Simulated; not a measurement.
## Molecular dynamics of ClH4NSi

Input file:

```yaml
crystal:
  periodic: [false, false, false]
  atoms:
    - { symbol: Si, position_ang: [-0.024245, 0.048424, -0.037854] }
    - { symbol: Cl, position_ang: [-0.034544, -0.009127, 2.045482] }
    - { symbol: H, position_ang: [1.388551, 0.07333, -0.423351] }
    - { symbol: "N", position_ang: [-0.806789, 1.404324, -0.709464] }
    - { symbol: H, position_ang: [-1.802748, 1.471053, -0.725917] }
    - { symbol: H, position_ang: [-0.381277, 2.307302, -0.694444] }
    - { symbol: H, position_ang: [-0.721049, -1.165806, -0.468352] }
basis:
  gaussian: { orbitals: "6-31G*" }
hamiltonian:
  xc: hf
md:
  timestep: 0.5
  n_steps: 300
  ensemble: nvt_langevin
  temperature: 50.0
  initial_velocities: maxwell_boltzmann
  seed: 639232
  friction: 0.05
```

Launched with:

```bash
$ dft run input.yaml --threads 1 --pin off --max-ram 2048MiB --backend cpu --events-out ev --progress --plain --runs-dir out
```

It starts from a relaxed structure.

Output, in part (one step line in 11, the closing report, with atoms numbered from 0):

```
md step     0: t =     0.00 fs  T =    42.9 K  F+E_penalty+E_count = -21912.00224707 eV  E_kin = 0.038778 eV  (34 SCF iters)
md step    11: t =     5.50 fs  T =    23.3 K  F+E_penalty+E_count = -21911.98800832 eV  E_kin = 0.021058 eV  (25 SCF iters)
md step    22: t =    11.00 fs  T =    38.9 K  F+E_penalty+E_count = -21911.98317280 eV  E_kin = 0.035182 eV  (25 SCF iters)
md step    33: t =    16.50 fs  T =    57.2 K  F+E_penalty+E_count = -21911.98226956 eV  E_kin = 0.051785 eV  (24 SCF iters)
md step    44: t =    22.00 fs  T =    57.5 K  F+E_penalty+E_count = -21911.98441385 eV  E_kin = 0.052067 eV  (26 SCF iters)
md step    55: t =    27.50 fs  T =    46.9 K  F+E_penalty+E_count = -21911.95723528 eV  E_kin = 0.042410 eV  (24 SCF iters)
md step    66: t =    33.00 fs  T =    41.9 K  F+E_penalty+E_count = -21911.95351588 eV  E_kin = 0.037949 eV  (24 SCF iters)
md step    77: t =    38.50 fs  T =    54.1 K  F+E_penalty+E_count = -21911.96535619 eV  E_kin = 0.048985 eV  (24 SCF iters)
md step    88: t =    44.00 fs  T =    50.9 K  F+E_penalty+E_count = -21911.97710051 eV  E_kin = 0.046089 eV  (25 SCF iters)
md step    99: t =    49.50 fs  T =    54.4 K  F+E_penalty+E_count = -21911.97507864 eV  E_kin = 0.049255 eV  (26 SCF iters)
md step   110: t =    55.00 fs  T =    32.1 K  F+E_penalty+E_count = -21911.94863087 eV  E_kin = 0.029017 eV  (25 SCF iters)
md step   121: t =    60.50 fs  T =    62.1 K  F+E_penalty+E_count = -21911.94652816 eV  E_kin = 0.056166 eV  (24 SCF iters)
md step   132: t =    66.00 fs  T =    70.2 K  F+E_penalty+E_count = -21911.96280454 eV  E_kin = 0.063508 eV  (25 SCF iters)
md step   143: t =    71.50 fs  T =    45.5 K  F+E_penalty+E_count = -21911.96281554 eV  E_kin = 0.041200 eV  (35 SCF iters)
md step   154: t =    77.00 fs  T =    51.5 K  F+E_penalty+E_count = -21911.96445029 eV  E_kin = 0.046612 eV  (25 SCF iters)
md step   165: t =    82.50 fs  T =    83.8 K  F+E_penalty+E_count = -21911.96645240 eV  E_kin = 0.075840 eV  (24 SCF iters)
md step   176: t =    88.00 fs  T =    38.9 K  F+E_penalty+E_count = -21911.94510744 eV  E_kin = 0.035237 eV  (24 SCF iters)
md step   187: t =    93.50 fs  T =    51.1 K  F+E_penalty+E_count = -21911.95666605 eV  E_kin = 0.046249 eV  (24 SCF iters)
md step   198: t =    99.00 fs  T =    66.2 K  F+E_penalty+E_count = -21911.97082118 eV  E_kin = 0.059937 eV  (24 SCF iters)
md step   209: t =   104.50 fs  T =    58.1 K  F+E_penalty+E_count = -21911.94730512 eV  E_kin = 0.052545 eV  (23 SCF iters)
md step   220: t =   110.00 fs  T =    34.7 K  F+E_penalty+E_count = -21911.94752230 eV  E_kin = 0.031361 eV  (24 SCF iters)
md step   231: t =   115.50 fs  T =    73.4 K  F+E_penalty+E_count = -21911.96941417 eV  E_kin = 0.066443 eV  (35 SCF iters)
md step   242: t =   121.00 fs  T =    70.8 K  F+E_penalty+E_count = -21911.97386847 eV  E_kin = 0.064086 eV  (23 SCF iters)
md step   253: t =   126.50 fs  T =    61.2 K  F+E_penalty+E_count = -21911.95786418 eV  E_kin = 0.055374 eV  (24 SCF iters)
md step   264: t =   132.00 fs  T =    78.9 K  F+E_penalty+E_count = -21911.95549280 eV  E_kin = 0.071365 eV  (24 SCF iters)
md step   275: t =   137.50 fs  T =    67.1 K  F+E_penalty+E_count = -21911.96951781 eV  E_kin = 0.060676 eV  (25 SCF iters)
md step   286: t =   143.00 fs  T =    41.8 K  F+E_penalty+E_count = -21911.95384610 eV  E_kin = 0.037806 eV  (24 SCF iters)
md step   297: t =   148.50 fs  T =    61.1 K  F+E_penalty+E_count = -21911.97318775 eV  E_kin = 0.055279 eV  (24 SCF iters)
md step   300: t =   150.00 fs  T =    64.4 K  F+E_penalty+E_count = -21911.97792268 eV  E_kin = 0.058279 eV  (36 SCF iters)
Total energy: -21911.97792268 eV, -805.2503361865 hartree
Atom 0 at     0.073403     0.120406    -0.074808 Å, force    -0.514745     0.158703     0.087333 eV/Å
Atom 1 at    -0.051405    -0.045173     2.006328 Å, force     0.162218     0.076612    -0.079382 eV/Å
Atom 2 at     1.471949     0.323833    -0.447722 Å, force     0.073964     0.007088     0.072981 eV/Å
Atom 3 at    -0.840677     1.438885    -0.691897 Å, force     0.442840    -0.444940     0.029865 eV/Å
Atom 4 at    -1.830968     1.460784    -0.620262 Å, force    -0.273265    -0.026509     0.016270 eV/Å
Atom 5 at    -0.461616     2.360845    -0.729245 Å, force     0.076674    -0.008073     0.025925 eV/Å
Atom 6 at    -0.459151    -1.178745    -0.518002 Å, force     0.032315     0.237120    -0.152991 eV/Å
Dipole moment:    -0.114779     0.286884    -0.429380 e Å
```

All steps were run. The mean temperature of the second half is 17 % above the set value. A run of 0.15 ps of so small a system gives no equilibrium averages.

The same pairs are bonded in the first frame and the last. Pairs count as bonded within 1.25 times the sum of covalent radii (0.12 Å more for H–H).

Last frame:

```xyz
7
Properties=species:S:1:pos:R:3
Si 0.073 0.120 -0.075
Cl -0.051 -0.045 2.006
H 1.472 0.324 -0.448
N -0.841 1.439 -0.692
H -1.831 1.461 -0.620
H -0.462 2.361 -0.729
H -0.459 -1.179 -0.518
```

The run took 6.2 min on 1 thread of AMD EPYC 7R43 64-Core Processor (Zen 3) (shared host), peak memory 0.11 GiB.
